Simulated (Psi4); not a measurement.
# HOF (hypofluorous acid) at MP2/6-31G(d) (density fitting for correlation, spherical functions, ints tolerance 1e-08, sweep point 4)

Aim: the vertical electron affinity of HOF (hypofluorous acid) at MP2/6-31G* (density fitting for correlation, spherical functions, ints tolerance 1e-08, sweep point 4), from 2 runs. 

The results are computed with Psi4 1.11.

4 further runs of the same task are left out: 4 set aside as unsound or not needed.

## 1. The molecule

HOF has 3 atoms, charge 0, and is taken as a singlet. SMILES: `OF`. The shape is that of a PBE0-D4/def2-TZVP optimisation.

Bond lengths: O1–F2 1.406 Å, O1–H3 0.969 Å. Angles: F2–O1–H3 99.1°.

## 2. The energy at MP2/6-31G(d) (density fitting for correlation, spherical functions, ints tolerance 1e-08, sweep point 4)

File job.inp:

```
memory 1.6 GB

molecule system {
  O      0.81369717    -0.39748499     0.40880445
  F     -0.41934912     1.91735392    -0.02074919
  H     -0.39436694    -1.51986893    -0.38805526
  units au
  symmetry c1
}

set globals {
  basis           6-31G*
  reference       rhf
  puream          true
  scf_type        direct
  num_frozen_docc 2
  ints_tolerance  1e-08
  maxiter         60
}

energy('mp2')
```

On the command line:

```bash
$ psi4 -n 1 job.inp job.out
```

job.out:

```text
[...]
  Running in c1 symmetry.
[...]
  Nuclear repulsion =   34.062701197293578
[...]
  Multiplicity = 1
[...]
  Nalpha       = 9
  Nbeta        = 9
[...]
    Number of basis functions: 30
[...]
   @DF-RHF iter   1:  -174.69783215690461   -6.63790e-01   8.07781e-03 ADIIS/DIIS
[...]
   @RHF iter  20:  -174.72568588609531   -1.42109e-13   2.59111e-09 DIIS
[...]
    Orbital Energies [Eh]
    ---------------------
    Doubly Occupied:
       1A    -26.341160     2A    -20.689585     3A     -1.647850
       4A     -1.305073     5A     -0.773914     6A     -0.719069
       7A     -0.683480     8A     -0.595005     9A     -0.531067
[...]
  @RHF Final Energy:  -174.72568588609531
   => Energetics <=
    Nuclear Repulsion Energy =             34.0627011972935776
    One-Electron Energy =                -311.0043679570176778
    Two-Electron Energy =                 102.2159808736287800
    Total Energy =                       -174.7256858860953344
[...]
 Multipole Moments:
 ------------------------------------------------------------------------------------
     Multipole            Electronic (a.u.)      Nuclear  (a.u.)        Total (a.u.)
 ------------------------------------------------------------------------------------
 L = 1.  Multiply by 2.5417464519 to convert [e a0] to [Debye]
 Dipole X            :         -0.3974028           -0.0741923           -0.4715950
 Dipole Y            :          0.9859780           -1.7197104           -0.7337324
 Dipole Z            :         -0.0000000           -0.0000000           -0.0000000
 Magnitude           :                                                    0.8722185
[...]
```

Wall time 3.3 s (1 thread of Intel Xeon at 2.70GHz, shared host); peak memory 0.19 GiB.

## 3. The doublet anion, same level

File job.in:

```
memory 1600 MB

molecule {
  -1 2
  O      0.81369717    -0.39748499     0.40880445
  F     -0.41934912     1.91735392    -0.02074919
  H     -0.39436694    -1.51986893    -0.38805526
  units bohr
  symmetry c1
}

set globals {
  basis 6-31G*
  reference uhf
  puream true
  scf_type direct
  num_frozen_docc 2
  ints_tolerance 1e-08
  maxiter 100
}

E = energy("mp2")
print_variables()
```

On the command line:

```bash
$ psi4 -i job.in -o job.out -n 1
```

job.out:

```text
[...]
  Running in c1 symmetry.
[...]
  Nuclear repulsion =   34.062701197293578
[...]
  Multiplicity = 2
[...]
  Nalpha       = 10
  Nbeta        = 9
[...]
    Number of basis functions: 30
[...]
   @DF-UHF iter   1:  -174.48064425813300   -4.46602e-01   1.73605e-02 DIIS/ADIIS
[...]
   @UHF iter  27:  -174.59135654498664   -1.33582e-12   7.68520e-09 DIIS
[...]
   @S^2 Observed:                7.592073383E-01
[...]
    Orbital Energies [Eh]
    ---------------------
    Alpha Occupied:
       1A    -25.850085     2A    -20.209623     3A     -1.251781
       4A     -0.926945     5A     -0.414088     6A     -0.334397
       7A     -0.293216     8A     -0.181892     9A     -0.110648
      10A      0.053760
    Alpha Virtual:
      11A      0.516072    12A      1.345587    13A      1.478093
      14A      1.501867    15A      1.552365    16A      1.866415
      17A      1.899433    18A      1.902617    19A      1.942008
      20A      2.198756    21A      2.213440    22A      2.322526
      23A      2.387749    24A      2.536077    25A      2.602360
[...]
  @UHF Final Energy:  -174.59135654498664
   => Energetics <=
    Nuclear Repulsion Energy =             34.0627011972935776
    One-Electron Energy =                -318.8189003021894337
    Two-Electron Energy =                 110.1648425599092320
    Total Energy =                       -174.5913565449866383
  UHF NO Occupations:
  HONO-2 :    8  A 1.9992060
  HONO-1 :    9  A 1.9974446
[...]
 Multipole Moments:
 ------------------------------------------------------------------------------------
     Multipole            Electronic (a.u.)      Nuclear  (a.u.)        Total (a.u.)
 ------------------------------------------------------------------------------------
 L = 1.  Multiply by 2.5417464519 to convert [e a0] to [Debye]
 Dipole X            :         -0.3850286           -0.0741923           -0.4592208
 Dipole Y            :          1.5775330           -1.7197104           -0.1421774
 Dipole Z            :          0.0000000           -0.0000000            0.0000000
 Magnitude           :                                                    0.4807267
[...]
```

It took 3.6 s on 1 thread of Intel Xeon at 2.70GHz, shared host; peak memory 0.19 GiB.

## 4. Results

Level: MP2/6-31G* (density fitting for correlation, spherical functions, ints tolerance 1e-08, sweep point 4), 2 core orbitals frozen.

```
                                                                 quantity          value
                                                singlet HOF: total energy  -175.08237 Eh
                         singlet HOF: HOMO energy (Hartree–Fock orbitals)      -14.45 eV
                         singlet HOF: LUMO energy (Hartree–Fock orbitals)        5.12 eV
                       singlet HOF: HOMO–LUMO gap (Hartree–Fock orbitals)       19.57 eV
                 singlet HOF: correlation energy (2 core orbitals frozen)     -356.7 mEh
                                              doublet anion: total energy  -174.94150 Eh
doublet anion: HOMO energy (Hartree–Fock orbitals) (highest over α and β)        1.46 eV
 doublet anion: LUMO energy (Hartree–Fock orbitals) (lowest over α and β)       14.04 eV
               doublet anion: correlation energy (2 core orbitals frozen)     -350.1 mEh
                         doublet anion: ⟨S²⟩ of the reference determinant          0.759
                        vertical electron affinity (to the doublet anion)      -3.833 eV
```

**Reading.** The anion lies 3.83 eV (88 kcal/mol) above the neutral: the electron isn't bound at this level, and such a value depends on the basis. Without diffuse functions anions come out too high. The HOMO (doublet anion) lies at positive energy, 1.46 eV: the electron is unbound at this level or held by a compact basis; values depend on the basis.
